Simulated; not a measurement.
Species: silicon monoxide triplet, SiO (charge 0, triplet). SMILES: O=[Si]
Geometry: optimised at B3LYP-D3(BJ)/def2-TZVP.

Property: vertical electron affinity (to the doublet state of charge -1; a negative value means that the extra electron is unbound and the number depends on the basis; each state is the SCF solution reached for its spin; for the triplet the Hartree-Fock reference is unstable and T1 is 0.051), in eV. Conventions: valence correlation only, UHF/UKS for unpaired electrons, spin-orbit terms neglected. No relativistic terms. Anions need diffuse functions: plain sets have none, and the def2-D sets add few, on some elements no p functions. 

| level | program | vertical electron affinity (eV) |
|---|---|---|
| SVWN5/def2-TZVPD | unnamed code | ? |
| PBE0/def2-TZVPD | unnamed code | 3.96 |
| CAM-B3LYP/def2-TZVPD | unnamed code | 4.14 |
| wB97M-V/def2-TZVPD | unnamed code | 4.15 |
| wB97X-V/def2-TZVPD | unnamed code | ? |
| CCSD/aug-cc-pV(D+d)Z | unnamed code | 4.04 |
| CCSD/def2-SVPD | unnamed code | 3.77 |
| CCSD/aug-cc-pV(T+d)Z | unnamed code | ? |
| CCSD/def2-TZVPPD | unnamed code | 3.98 |
| CCSD(T)/aug-cc-pV(D+d)Z | unnamed code | 4.07 |
| CCSD(T)/def2-SVPD | unnamed code | ? |
| CCSD(T)/aug-cc-pV(T+d)Z | unnamed code | 4.20 |
| CCSD(T)/def2-TZVPPD | unnamed code | 4.02 |
| CCSD(T)/def2-QZVPPD | unnamed code | 4.14 |

Problem. Complete the blanks.

Solution. 
- SVWN5/def2-TZVPD, vertical electron affinity (eV): 4.16
- wB97X-V/def2-TZVPD, vertical electron affinity (eV): 4.12
- CCSD/aug-cc-pV(T+d)Z, vertical electron affinity (eV): 4.13
- CCSD(T)/def2-SVPD, vertical electron affinity (eV): 3.78
